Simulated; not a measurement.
Input file:

```yaml
crystal:
  periodic: [false, false, false]
  atoms:
    - {symbol: Cl, position_ang: [0.000000, 0.000000, 0.000000]}
    - {symbol: H, position_ang: [0.000000, 0.000000, 1.321200]}
basis:
  gaussian: {orbitals: cc-pVDZ}
total_charge: 1
magnetization: {spin_polarized: true, initial_magnetization: 1}
correlation: {method: bccd_t, electrons: outside_noble_gas}
```

```sh
$ dft run in.yaml --threads 1 --pin off --events-out ev --progress --plain --max-ram 2393MiB
```

Output:

```
240 factors; integrals over basis functions are off by at most 7.5e-4 eV
mean field evaluation 1: about -12507.6230 eV, gradient 8.5e0 eV
mean field evaluation 2: about -12507.6508 eV, gradient 8.4e0 eV
mean field evaluation 4: about -12508.1166 eV, gradient 7.3e-1 eV
mean field evaluation 8: about -12508.1221 eV, gradient 7.5e-4 eV
mean field evaluation 16: about -12507.4683 eV, gradient 9.0e0 eV
mean field evaluation 32: about -12507.4683 eV, gradient 9.0e0 eV
mean field -12508.12214412 eV, -459.6650104868 hartree, gradient 8.0e-6 eV, S^2 0.757878; 2 other end points of the search recorded, 0 dependent functions left out
5 core orbitals not correlated: weight in the atoms' cores, before any rotation towards them, 1.000 or more for the frozen orbitals, at most 0.000 for the correlated occupied ones
reference -12508.12214412 eV, -459.6650104868 hartree; 4, 3 occupied and 14, 15 virtual orbitals, 240 factors
second order -3.18839326 eV of doubles, -0.00000000 eV of singles
cycle   1  -3.62342963 eV  change   -4.4e-1 eV  update   3.8e-2
cycle   2  -3.74298265 eV  change   -1.2e-1 eV  update   1.3e-2
cycle   3  -3.74948189 eV  change   -6.5e-3 eV  update   3.1e-3
cycle   4  -3.74971157 eV  change   -2.3e-4 eV  update   9.3e-4
cycle   5  -3.74969887 eV  change    1.3e-5 eV  update   4.2e-4
cycle   6  -3.74971209 eV  change   -1.3e-5 eV  update   1.4e-4
cycle   7  -3.74974930 eV  change   -3.7e-5 eV  update   4.1e-5
cycle   8  -3.74974494 eV  change    4.4e-6 eV  update   1.3e-5
cycle   9  -3.74974497 eV  change   -2.7e-8 eV  update   4.0e-6
perturbative correction -0.05738644 eV, -0.0021089129 hartree
Total energy: -12511.92927553 eV, -459.8049199855 hartree
```

Ran on 1 thread of Intel Xeon, shared host: 0.45 s wall, 0.13 GiB peak host memory.
